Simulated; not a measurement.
**One shape, several levels: triplet CH2BN**

Wanted: a comparison of 6 runs (U-r2SCAN0/STO-3G, U-wB97M-V/STO-3G, UBLYP/STO-3G, UPBE/STO-3G, RPA@PBE/STO-3G, UCCSD/STO-3G) of triplet CH2BN. 

The calculation is run with an electronic-structure code.

78 further runs of the same task are left out: 10 that didn't finish, 68 set aside as unsound or not needed.

**1. The system as given**

CH2BN: 5 atoms, total charge 0, spin state triplet. As SMILES of the parent species, `[H]B([H])C#N`. Geometry: relaxed at GFN2-xTB. That shape belongs to the parent species and isn't relaxed for this state.

Bond lengths: B1–C4 1.511 Å, C4–N5 1.149 Å, B1–H2 1.166 Å, B1–H3 1.166 Å. Angles: B1–C4–N5 180.0°, H2–B1–C4 118.9°, H3–B1–C4 118.9°, H2–B1–H3 122.2°.

**2. A single-point energy at U-r2SCAN0/STO-3G (run 1)**

molecule.yaml reads:

```yaml
crystal:
  periodic: [false, false, false]
  atoms:
    - {symbol: B, position_ang: [0.303740, 0.527560, 0.008500]}
    - {symbol: H, position_ang: [1.468860, 0.505990, 0.058320]}
    - {symbol: H, position_ang: [-0.298270, 1.526000, -0.026970]}
    - {symbol: C, position_ang: [-0.450670, -0.781610, -0.012050]}
    - {symbol: "N", position_ang: [-1.023660, -1.777940, -0.027800]}
basis:
  gaussian: {orbitals: STO-3G}
magnetization: {spin_polarized: true, initial_magnetization: 2}
hamiltonian: {xc: {name: r2SCAN0}}
accuracy: high
```

Launch:

```
$ dft run molecule.yaml --threads 1 --pin off --max-ram 2610MiB --events-out events.jsonl --progress --plain --runs-dir runs
```

The log of the run:

```text
Warning: RAYON_NUM_THREADS=1 ignored (pool sized by the plan → 1); use --threads N
Functional definition: r2SCAN0
  name "r2SCAN0"
  parameter a = 0.25
  parameter k0 = 0.174
  parameter k1 = 0.065
  parameter a1 = 4.9479
  exchange = (1 - a)*r2scan_x(k0 = k0, k1 = k1, a1 = a1) + a*exact_x
  correlation = r2scan_c
296 factors; integrals over basis functions are off by at most 5.7e-9 eV
mean field evaluation 1: about -3185.6163 eV, gradient 9.8e0 eV
mean field evaluation 2: about -3185.2511 eV, gradient 1.4e1 eV
mean field evaluation 4: about -3186.2415 eV, gradient 1.7e0 eV
mean field evaluation 8: about -3186.2324 eV, gradient 3.4e-2 eV
mean field evaluation 16: about -3186.2325 eV, gradient 1.1e-3 eV
mean field evaluation 32: about -3186.2158 eV, gradient 8.7e-1 eV
mean field -3186.23247190 eV, -117.0918836364 hartree, gradient 2.6e-8 eV, S^2 2.025196; 4 other end points of the search recorded, 0 dependent functions left out
reference -3186.23247238 eV, -117.0918836540 hartree; 11, 9 occupied and 6, 8 virtual orbitals, 296 factors
Total energy: -3186.23247238 eV, -117.0918836540 hartree
```

Run time: 9.9 s. Hardware: 1 thread of Arm Neoverse V2, shared host; peak memory 0.2 GiB.

**3. A single-point energy at U-wB97M-V/STO-3G (run 2)**

molecule.yaml reads:

```yaml
crystal:
  periodic: [false, false, false]
  atoms:
    - {symbol: B, position_ang: [0.303740, 0.527560, 0.008500]}
    - {symbol: H, position_ang: [1.468860, 0.505990, 0.058320]}
    - {symbol: H, position_ang: [-0.298270, 1.526000, -0.026970]}
    - {symbol: C, position_ang: [-0.450670, -0.781610, -0.012050]}
    - {symbol: N, position_ang: [-1.023660, -1.777940, -0.027800]}
basis:
  gaussian:
    orbitals: STO-3G
total_charge: 0
hamiltonian:
  xc: {name: wB97M-V}
magnetization:
  spin_polarized: true
  initial_magnetization: 2
accuracy: high
```

Launch:

```
$ dft run molecule.yaml --threads 1 --pin off --max-ram 2610MiB --events-out events.jsonl --progress --plain --runs-dir runs
```

The log of the run, cut to the lines that bear on the results:

```text
Warning: RAYON_NUM_THREADS=1 ignored (pool sized by the plan → 1); use --threads N
Functional definition: wB97M-V
  name "wB97M-V"
[...]
  gx(w, u) = 1 - cx + cx01*u + cx10*w
  gss(w, u) = css00 + css04*u^4 + css10*w + css20*w^2 + css43*w^4*u^3
  gos(w, u) = cos00 + cos10*w + (cos20 + cos21*u)*w^2 + (cos60 + cos61*u)*w^6
[...]
      + integral(e_c_pw_mod_opposite_spin*gos(b97_w_opposite, b97_u_opposite)) + vv10(b, c)
296 factors; integrals over basis functions are off by at most 5.7e-9 eV
144 factors; integrals over basis functions are off by at most 1.1e-9 eV
[...]
mean field -3187.48901465 eV, -117.1380607307 hartree, gradient 1.7e-8 eV, S^2 2.017310; 6 other end points of the search recorded, 0 dependent functions left out
reference -3187.48901664 eV, -117.1380608040 hartree; 11, 9 occupied and 6, 8 virtual orbitals, 296 factors
Total energy: -3187.48901664 eV, -117.1380608040 hartree
```

It took 26 s on 1 thread of Arm Neoverse V2, shared host; peak memory 0.43 GiB.

Runs 3 to 5 aren't shown in full; the table further down has their settings and results.

**4. The energy at UCCSD/STO-3G (run 6)**

molecule.yaml reads:

```yaml
crystal:
  periodic: [false, false, false]
  atoms:
    - {symbol: B, position_ang: [0.303740, 0.527560, 0.008500]}
    - {symbol: H, position_ang: [1.468860, 0.505990, 0.058320]}
    - {symbol: H, position_ang: [-0.298270, 1.526000, -0.026970]}
    - {symbol: C, position_ang: [-0.450670, -0.781610, -0.012050]}
    - {symbol: "N", position_ang: [-1.023660, -1.777940, -0.027800]}
basis:
  gaussian:
    orbitals: STO-3G
magnetization:
  spin_polarized: true
  initial_magnetization: 2
correlation:
  method: ccsd
  frozen_orbitals: {B: 1, C: 1, H: 0, "N": 1}
accuracy: high
scf:
  omitted_lower_state_checks: [cluster_reference, increment]
```

Launch:

```
$ dft run molecule.yaml --threads 1 --pin off --max-ram 2610MiB --events-out events.jsonl --progress --plain --runs-dir runs
```

The log of the run:

```text
Warning: RAYON_NUM_THREADS=1 ignored (pool sized by the plan → 1); use --threads N
[... 17 lines left out ...]
3 core orbitals not correlated: weight in the atoms' cores, before any rotation towards them, 1.000 or more for the frozen orbitals, at most 0.000 for the correlated occupied ones
[... 64 lines left out ...]
Total energy: -3172.96740141 eV, -116.6044012873 hartree
Checks for a lower state left out: cluster_reference, increment
```

It took 0.55 s on 1 thread of Arm Neoverse V2, shared host.

**5. Overview of the runs**

```
run             level  frozen core orbitals  energy (Eh)   ⟨S²⟩  wall time
  1  U-r2SCAN0/STO-3G                     –  -117.091884  2.025      9.9 s
  2  U-wB97M-V/STO-3G                     –  -117.138061  2.017       26 s
  3      UBLYP/STO-3G                     –  -117.117268  2.006      2.8 s
  4       UPBE/STO-3G                     –  -117.016188  2.007      2.9 s
  5    RPA@PBE/STO-3G                     3  -116.725700  2.007      4.2 s
  6      UCCSD/STO-3G                     3  -116.604401  2.011     0.55 s
```

**6. Summary of results**

| quantity | value |
| --- | --- |
| run 6: total energy | -116.60440 Eh |
| run 6: correlation energy (3 core orbitals frozen) | -148.4 mEh |
| run 6: ⟨S²⟩ of the reference determinant | 2.011 |
| run 6: T1 diagnostic | 0.018 |

In words: Totals of different functionals can't be ranked against each other. In runs 1, 2, 3, 4, 5, 6 the basis is minimal, so the values are rough. All runs together took 46 s, the longest 26 s.
